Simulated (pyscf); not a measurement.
## Routes from CH₄ + Cl–Zn–Cl

The four-centre exchange breaks two bonds and forms two; the multi-bond step breaks three and forms three. Each was searched with GFN2-xTB (tblite) first. PySCF, gas phase, ωB97X-D3(BJ)/def2-SVP geometries. Energies: ωB97M-D3(BJ)/def2-TZVP, eV, from the separated reactants, singlet surface.

```json
[
 {"products": "H₃C–Zn–Cl + HCl", "type": "four-centre exchange", "ΔE‡": "2.01", "ΔE": "+1.41", "ΔG‡ 298 K": "2.20", "ΔG‡ 900 K": "2.85", "ν‡ (cm⁻¹)": "1126i"},
 {"products": "Cl–CH₂–Zn–Cl + H₂", "type": "multi-bond step", "ΔE‡": "4.38", "ΔE": "+2.46", "ΔG‡ 298 K": "4.42", "ΔG‡ 900 K": "4.92", "ν‡ (cm⁻¹)": "344i"}
]
```

Plain bond fissions and candidates not yet searched are not listed, and one of them may be faster. Each barrier is that of the saddle found; lower ones may exist. Elements up to Kr have no core potential and no relativistic terms here.
